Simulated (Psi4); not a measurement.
# H2S (SMILES S): HF/def2-SVP (sweep point 8)

Aim: the vertical ionisation energy of H2S at HF/def2-SVP (sweep point 8), from 2 runs. Input form: a Python script.

Program for the calculation: Psi4 1.11.

2 further runs of the same task are left out: 2 set aside as unsound or not needed.

### Step 1. Starting point

H2S has 3 atoms, charge 0, and is taken as a singlet. As SMILES, `S`. The shape is that of a PBE0-D4/def2-TZVP optimisation.

Bond lengths: S1–H2 1.341 Å, S1–H3 1.341 Å. Angles: H2–S1–H3 92.3°.

### Step 2. A single-point energy at HF/def2-SVP (sweep point 8)

run.py reads:

```python
import psi4

psi4.set_memory('1600 MB')
psi4.set_num_threads(1)
psi4.set_output_file('psi4.out', False)

m = psi4.geometry("""
0 1
S      0.495500    -0.280600     0.243900
H      0.097900     0.997700     0.162400
H     -0.593400    -0.717100    -0.406300
symmetry c1
""")

psi4.set_options(dict(basis='def2-SVP', puream=True, scf_type='pk'))

energy_value = psi4.energy('scf')
print(f'scf energy: {energy_value:.10f} Eh')
```

Started as:

```
$ python run.py
```

psi4.out:

```text
[...]
  Running in c1 symmetry.
[...]
  Nuclear repulsion =   12.899079478906824
[...]
  Multiplicity = 1
[...]
  Nalpha       = 9
  Nbeta        = 9
[...]
    Number of basis functions: 28
[...]
   @RHF iter   1:  -398.53568359105833   -2.29253e-01   6.68969e-03 DIIS/ADIIS
[...]
   @RHF iter   7:  -398.56703153483625   -4.85335e-09   3.09420e-07 DIIS
[...]
    Orbital Energies [Eh]
    ---------------------
    Doubly Occupied:
       1A    -91.924478     2A     -8.958664     3A     -6.646692
       4A     -6.645599     5A     -6.643205     6A     -0.972742
       7A     -0.582889     8A     -0.492762     9A     -0.378484
[...]
  @RHF Final Energy:  -398.56703153483625
   => Energetics <=
    Nuclear Repulsion Energy =             12.8990794789068239
    One-Electron Energy =                -576.4412070101640211
    Two-Electron Energy =                 164.9750959964209756
    Total Energy =                       -398.5670315348361896
[...]
 Multipole Moments:
 ------------------------------------------------------------------------------------
     Multipole            Electronic (a.u.)      Nuclear  (a.u.)        Total (a.u.)
 ------------------------------------------------------------------------------------
 L = 1.  Multiply by 2.5417464519 to convert [e a0] to [Debye]
 Dipole X            :          0.9906820           -1.4581145           -0.4674325
 Dipole Y            :         -0.5061663            0.7450325            0.2388662
 Dipole Z            :          0.0000000            0.0000000            0.0000000
 Magnitude           :                                                    0.5249287
[...]
```

The script printed:

```text
scf energy: -398.5670315348 Eh
```

It took 1.6 s on 1 thread of Intel Xeon Platinum 8488C (Sapphire Rapids), shared host; peak memory 0.18 GiB.

### Step 3. The doublet cation, same level

run.py reads:

```python
import psi4

psi4.set_memory(1600000000)
psi4.set_num_threads(1)
psi4.set_output_file('output.dat', False)

mol = psi4.geometry("""
1 2
S      0.495500    -0.280600     0.243900
H      0.097900     0.997700     0.162400
H     -0.593400    -0.717100    -0.406300
units angstrom
symmetry c1
""")

psi4.set_options({
    'reference': 'uhf',
    'puream': True,
    'scf_type': 'pk',
    'maxiter': 150,
})

result, w = psi4.energy("hf/def2-SVP", return_wfn=True)
print(f'total energy {result:.8f} hartree = {result * 27.211386:.5f} eV')
for k, v in sorted(psi4.core.scalar_variables().items()):
    print(f'{k:45s} {v:18.10f}')
```

Started as:

```
$ python run.py
```

output.dat:

```text
[...]
  Running in c1 symmetry.
[...]
  Nuclear repulsion =   12.899079478906824
[...]
  Multiplicity = 2
[...]
  Nalpha       = 9
  Nbeta        = 8
[...]
    Number of basis functions: 28
[...]
   @UHF iter   1:  -398.18879372505950    1.17637e-01   7.59278e-03 ADIIS/DIIS
[...]
   @UHF iter   9:  -398.22874265396536   -1.34768e-08   3.95534e-07 DIIS
[...]
   @S^2 Observed:                7.611748270E-01
[...]
    Orbital Energies [Eh]
    ---------------------
    Alpha Occupied:
       1A    -92.335853     2A     -9.368096     3A     -7.069796
       4A     -7.050784     5A     -7.049019     6A     -1.370998
       7A     -0.926099     8A     -0.847240     9A     -0.806874
    Alpha Virtual:
      10A     -0.109645    11A     -0.100173    12A      0.199011
      13A      0.236041    14A      0.314898    15A      0.452960
      16A      0.454919    17A      0.464985    18A      0.548137
      19A      0.639010    20A      0.677702    21A      0.852077
      22A      0.979767    23A      1.435880    24A      1.449967
      25A      1.555695    26A      1.639574    27A      2.149410
[...]
  @UHF Final Energy:  -398.22874265396536
   => Energetics <=
    Nuclear Repulsion Energy =             12.8990794789068239
    One-Electron Energy =                -569.6184367165537878
    Two-Electron Energy =                 158.4906145836815767
    Total Energy =                       -398.2287426539653552
  UHF NO Occupations:
  HONO-2 :    7  A 1.9992452
  HONO-1 :    8  A 1.9954007
[...]
 Multipole Moments:
 ------------------------------------------------------------------------------------
     Multipole            Electronic (a.u.)      Nuclear  (a.u.)        Total (a.u.)
 ------------------------------------------------------------------------------------
 L = 1.  Multiply by 2.5417464519 to convert [e a0] to [Debye]
 Dipole X            :          0.7762324           -1.4581145           -0.6818822
 Dipole Y            :         -0.3966297            0.7450325            0.3484027
 Dipole Z            :          0.0000000            0.0000000            0.0000000
 Magnitude           :                                                    0.7657335
[...]
```

Standard output:

```text
total energy -398.22874265 hartree = -10836.35603 eV
CURRENT ENERGY                                   -398.2287426540
CURRENT REFERENCE ENERGY                         -398.2287426540
DD SOLVATION ENERGY                                 0.0000000000
HF KINETIC ENERGY                                 398.1724234048
HF POTENTIAL ENERGY                              -796.4011660588
HF TOTAL ENERGY                                  -398.2287426540
HF VIRIAL RATIO                                     2.0001414444
NUCLEAR REPULSION ENERGY                           12.8990794789
ONE-ELECTRON ENERGY                              -569.6184367166
PCM POLARIZATION ENERGY                             0.0000000000
PE ENERGY                                           0.0000000000
SCF ITERATION ENERGY                             -398.2287426540
SCF ITERATIONS                                      9.0000000000
SCF TOTAL ENERGY                                 -398.2287426540
TWO-ELECTRON ENERGY                               158.4906145837
```

Wall time 1.6 s (1 thread of Intel Xeon Platinum 8488C (Sapphire Rapids), shared host); peak memory 0.18 GiB.

### Step 4. Outcome

At HF/def2-SVP (sweep point 8):

| quantity | value |
| --- | --- |
| singlet H2S: total energy | -398.56703 Eh |
| singlet H2S: dipole moment | 1.33 D |
| singlet H2S: HOMO energy | -10.30 eV |
| singlet H2S: LUMO energy | 4.67 eV |
| singlet H2S: HOMO–LUMO gap | 14.97 eV |
| doublet cation: total energy | -398.22874 Eh |
| doublet cation: HOMO energy (highest over α and β) | -21.96 eV |
| doublet cation: LUMO energy (lowest over α and β) | -8.21 eV |
| doublet cation: ⟨S²⟩ | 0.761 |
| vertical ionisation energy (to the doublet cation) | 9.205 eV |

The vertical ionisation energy comes to 9.21 eV (888 kJ/mol). The negative HOMO energy of the first species, 10.30 eV, lies 1.09 eV above that difference.
